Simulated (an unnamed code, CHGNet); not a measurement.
**PdS (P4₂/m, No. 84): properties by level of theory**

```json
[
 {"level (code)": "CHGNet 0.3.0 (CHGNet)", "lattice constant a (Å)": "6.493", "lattice parameter c (Å)": "6.730"},
 {"level (code)": "LDA (unnamed code)", "lattice constant a (Å)": "6.350", "lattice parameter c (Å)": "6.531"},
 {"level (code)": "PBEsol (unnamed code)", "lattice constant a (Å)": "6.404", "lattice parameter c (Å)": "6.579"}
]
```

The unnamed code's density-functional and Hartree–Fock values are scalar-relativistic unless marked +SOC, with PAW data made under PBE.

The unnamed code is an electronic-structure program.
